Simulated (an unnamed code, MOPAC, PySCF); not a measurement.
Pair of molecules: CH4O (SMILES CO) (first 6 atoms) with CH5N (SMILES CN); geometry from B3LYP-D3(BJ)/def2-TZVP.
(charge 0, multiplicity 1):
```xyz
13

C      0.73666     0.27661     0.26200
O      0.50166    -0.91356     0.98112
H     -0.19379     0.76658    -0.05503
H      1.30309     0.02065    -0.63455
H      1.32656     1.00479     0.83584
H      0.00762    -0.68724     1.79613
C      0.54945     0.05274     4.28761
N     -0.66299    -0.22539     3.50937
H      1.05582     0.91830     3.86008
H      1.22778    -0.79589     4.20230
H      0.36811     0.24910     5.35017
H     -1.30440     0.55806     3.54169
H     -1.15596    -1.02877     3.88134
```

Counterpoise-corrected where a basis set is named; no monomer relaxation. Rows marked so take none.

Correlated levels freeze the cores. CBS: X⁻³ extrapolation of the correlation energy, Hartree–Fock from the larger set. Rows in 3-21G, 6-31G*, STO-3G carry no dispersion term and start afresh at each structure (6-31G* with six Cartesian d functions). The state that AM1, PM6 reach isn't checked.

Programs: the unnamed code with Gaussian orbitals; MOPAC for AM1, PM6 (differences of heats of formation); PySCF for 3-21G rows, 6-31G* rows, STO-3G rows, the dispersion terms.

Other levels give for the interaction energy: PBE/def2-TZVPPD -324.4; B3LYP/def2-TZVPPD -274.5; B3LYP-D3(BJ)/def2-TZVPPD -354.6; wB97M-V/def2-TZVPPD -332.3; MP2/CBS(aug-cc-pVDZ, aug-cc-pVTZ) + ΔCCSD(T)/aug-cc-pVDZ -329.5 meV.

Q: What do these common cheap choices give for the same quantity: AM1, PM6, HF/STO-3G (no counterpoise), HF/3-21G (no counterpoise), BP86/6-31G* (no counterpoise), B3LYP/3-21G (no counterpoise), B3LYP/6-31G* (no counterpoise), M06-2X/6-31G* (no counterpoise)?

A: AM1 6.6; PM6 -130.9; HF/STO-3G (no counterpoise) -265.9; HF/3-21G (no counterpoise) -486.5; BP86/6-31G* (no counterpoise) -397.0; B3LYP/3-21G (no counterpoise) -612.6; B3LYP/6-31G* (no counterpoise) -400.0; M06-2X/6-31G* (no counterpoise) -445.8 meV. They span -612.6 to 6.6 meV.
